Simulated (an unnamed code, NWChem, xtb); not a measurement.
## Loss of C2H6: C3H6O → CO + C2H6

Species: C3H6O (propylene oxide) `CC1CO1`, singlet; CO (carbon monoxide), singlet; C2H6 (ethane) `CC`, singlet. 

Shapes, held fixed at every level: PBE0-D4/def2-TZVP. Programs: unnamed code, NWChem 7.3.0, xtb 6.7.1. The zero-point and thermal change to 298 K, harmonic and unscaled (PBE0-D4/def2-TZVP), is -9.4 kJ/mol.

Estimate ΔH(298 K) of this reaction.

The highest level, CCSD(T)/CBS estimate, gives ΔH(298 K) = -101.5 kJ/mol; the levels span -155.8 to +111.9. They disagree on the sign: 1 of 8 are positive. GFN1-xTB strays far from the other rows. The column of differences is taken from that level and isn't an error. No measured value is set beside it here. The CBS estimate extrapolates MP2 from def2-TZVPP and def2-QZVPP and adds CCSD(T) − MP2 in the triple-zeta set, cores frozen.

```
               level                    kind  ΔH(298 K) (kJ/mol)  less CCSD(T)/CBS estimate
            GFN1-xTB          semi-empirical              +111.9                     +213.4
         HF/def2-SVP            Hartree–Fock              -155.8                      -54.3
r2SCAN-D4/def2-TZVPP                meta-GGA               -68.6                      +32.9
  wB97X-V/def2-TZVPP  range-separated hybrid               -82.4                      +19.1
      MP2/def2-TZVPP     perturbation theory               -97.8                       +3.7
  CCSD(T)/def2-TZVPP   coupled cluster or CI              -110.3                       -8.8
     CCSD/def2-TZVPP   coupled cluster or CI              -114.3                      -12.8
CCSD(T)/CBS estimate   coupled cluster or CI              -101.5                        0.0
```

Run times: PBE0-D4/def2-TZVP vibrational analysis in the unnamed code (3 runs, 2 to 10 atoms), 2.5 s to 3.2 min each on 2 threads. Some hosts were shared, and the unnamed code was a development build.
